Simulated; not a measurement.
# AlH: composite energy at a relaxed geometry in Python

Wanted for AlH: a composite energy at a relaxed geometry.

Program: an electronic-structure code through its Python package. The levels of theory stand in the script. These are calculated values, not measurements.

## 1. The structure

Bond lengths: Al1–H2 1.515 Å.

No structure file is read: the coordinates are typed or built in the script.

## 2. Script

Contents of composite.py:

```python
"""Relax AlH cheaply, then refine its energy."""

import itertools

import dft as az
from ase import Atoms
from ase.data import atomic_numbers, covalent_radii
import numpy as np


def main() -> None:
    atoms = Atoms(["Al", "H"], positions=[
        [0.0, 0.0, 0.0],
        [0.0, 0.0, 1.515],
    ])
    mol = az.Crystal.molecule_from_ase(atoms)

    setup = (
        mol.calculation()
        .basis(gaussian="def2-SVP")
        .functional("B3LYP")
    )
    symbols = [site.symbol for site in mol.cartesian_sites]
    start = np.array([site.position_ang for site in mol.cartesian_sites], dtype=float)
    summary = setup.relax(force_tolerance=0.01, max_steps=100).run().report
    end = np.array(summary["positions_ang"])
    # pairs closer than 1.2 times the sum of covalent radii, before or after
    radius = [covalent_radii[atomic_numbers[s]] for s in symbols]
    span = lambda where, i, j: np.linalg.norm(where[i] - where[j])
    bonded = [(i, j) for i, j in itertools.combinations(range(len(symbols)), 2) if min(span(start, i, j), span(end, i, j)) < 1.2 * (radius[i] + radius[j])]
    print("pair        before    after (A)")
    for i, j in bonded:
        print(f"{symbols[i]}{i}-{symbols[j]}{j}".ljust(10), f"{span(start, i, j):8.4f} {span(end, i, j):8.4f}")

    minimum = az.Crystal.molecule()
    for symbol, place in zip(symbols, end):
        minimum = minimum.atom(symbol, place.tolist())
    at_minimum = minimum.calculation()
    # MP2 extrapolated to the basis limit, plus the small-basis difference CCSD(T) - MP2
    level = lambda method, basis: at_minimum.basis(gaussian=basis).correlation(method).run().report
    small, large, cluster = level("mp2", "cc-pVDZ"), level("mp2", "cc-pVTZ"), level("ccsd_t", "cc-pVDZ")
    corr = lambda each: (each["free_energy_ev"] - each["reference_energy_ev"]) / 27.211386246
    mp2_limit = (27 * corr(large) - 8 * corr(small)) / 19
    pieces = {"HF / cc-pVTZ": large["reference_energy_ev"] / 27.211386246, "MP2 correlation, DZ-TZ limit": mp2_limit, "CCSD(T) - MP2 / cc-pVDZ": corr(cluster) - corr(small)}
    for name, value in pieces.items():
        print(f"{name:32s} {value:14.6f} Ha")
    print(f"{'sum':32s} {sum(pieces.values()):14.6f} Ha")
    print("T1 diagnostic", round(cluster["correlation"]["coupled_cluster"]["t1_diagnostic"], 4))


if __name__ == "__main__":
    main()
```

## 3. What the engine is handed

The package turns the script's settings into the engine's input (first run):

```yaml
crystal:
  periodic: [false, false, false]
  atoms:
    - { symbol: Al, position_ang: [0.0, 0.0, 0.0] }
    - { symbol: H, position_ang: [0.0, 0.0, 1.515] }
basis:
  gaussian:
    orbitals: def2-SVP
hamiltonian:
  xc: b3lyp
relax:
  f_tol: 0.01
  max_steps: 100
```

## 4. The run

Launch:

```bash
$ python composite.py
```

The program printed:

```text
pair        before    after (A)
Al0-H1       1.5150   1.6667
HF / cc-pVTZ                        -242.461782 Ha
MP2 correlation, DZ-TZ limit          -0.066362 Ha
CCSD(T) - MP2 / cc-pVDZ               -0.022886 Ha
sum                                 -242.551030 Ha
T1 diagnostic 0.0132
```

Wall time 2.2 s (1 thread of Arm Neoverse V1, shared host); peak memory 0.16 GiB.

## 5. The relaxation of run 0, step by step

Step by step:

| step | E - E(step 1) (eV) | largest force component (eV/Å) |
| --- | --- | --- |
| 1 | 0.0000 | 2.0124 |
| 2 | -0.1196 | 0.6345 |
| 3 | -0.1373 | 0.0407 |
| 4 | -0.1374 | 0.0022 |

Step 1 is the start.

Before: Bond lengths: Al1–H2 1.515 Å.

After: Bond lengths: Al1–H2 1.667 Å.

Run 0 is this relaxation; the runs after it count from 1.

## 6. Run by run

The 3 runs, in the order started:

| run | basis | method | energy (eV) | iterations in all | CPU time (s) |
| --- | --- | --- | --- | --- | --- |
| 1 | cc-pVDZ | mp2 | -6598.9165 | 15 | 0.08 |
| 2 | cc-pVTZ | mp2 | -6599.4093 | 15 | 0.13 |
| 3 | cc-pVDZ | ccsd_t | -6599.5393 | 20 | 0.14 |

## 7. Outcome

| quantity | value |
| --- | --- |
| T1 diagnostic | 0.0132 |
| composite energy | -242.551030 Ha |
| runs compared | 3 |

**Reading.** All 3 runs converged (15 to 20 cycles). A T1 diagnostic under about 0.02 supports a single-reference treatment, as here. Run 0: The relaxation took 3 moves; the largest shift is 0.076 Å. What to keep in mind:
- The sum leaves out core correlation, relativity, the Hartree-Fock basis error and zero-point energy; a DZ-TZ extrapolation is rough.
- b3lyp holds the VWN-RPA fit, as in Gaussian; the form of ORCA and Turbomole is b3lyp5.
- Inner cores stay frozen, so this is valence correlation.
- For Al to Cl the sets with a tight d function, cc-pV(X+d)Z, are usual.
- An extrapolation from small basis sets is rough.
